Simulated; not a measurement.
Breaking the N1–H2 bond in NH3 (SMILES N) (multiplicity 1 held, fragments rigid). Energies count from the point at 1.014 Å.
Geometry at that point (charge 0, multiplicity 1):
```xyz
4

N      0.000    -0.001     0.112
H     -0.586    -0.737    -0.265
H     -0.349     0.878    -0.252
H      0.932    -0.134    -0.265
```

Signs of static correlation in 6-31G, with CASSCF(2,2), from runs.

```
R (Å)  T1 of restricted CCSD  ⟨S²⟩ of UHF  largest double amplitude of restricted CCSD  weight of the CASSCF reference in MRCISD  CASSCF natural occupations
-----  ---------------------  -----------  -------------------------------------------  ----------------------------------------  --------------------------
0.811                  0.005        0.000                                        0.054                                     0.962                   1.99 0.01
0.912                  0.005        0.000                                        0.055                                     0.961                   1.99 0.01
1.014                  0.006        0.000                                        0.056                                     0.961                   1.98 0.02
1.115                  0.007        0.000                                        0.049                                     0.960                   1.97 0.03
1.216                  0.008        0.000                                        0.048                                     0.960                   1.96 0.04
1.368                  0.010        0.000                                        0.079                                     0.959                   1.93 0.07
1.520                  0.013            …                                            …                                     0.959                   1.89 0.11
1.774                  0.020        0.699                                        0.215                                     0.959                   1.78 0.22
2.027                  0.031        0.885                                        0.390                                     0.959                   1.62 0.38
2.331                  0.044        0.964                                        0.568                                     0.960                   1.41 0.59
2.737                  0.053        0.995                                        0.737                                     0.960                   1.22 0.78
3.243                  0.052        1.004                                        0.860                                     0.960                   1.10 0.90
```

Task: What belongs in the gaps?

Result: 
- 1.520, ⟨S²⟩ of UHF: 0.191
- 1.520, largest double amplitude of restricted CCSD: 0.103

Doubts at one or more of the structures used: a restricted determinant that unrestricted orbitals would lower (R-CCSD(T)/6-31G); other coupled-cluster roots lie near (R-CCSD(T)/6-31G); T1 above 0.05 (R-CCSD(T)/6-31G, U-CCSD(T)/6-31G); a spin-contaminated determinant (U-CCSD(T)/6-31G).
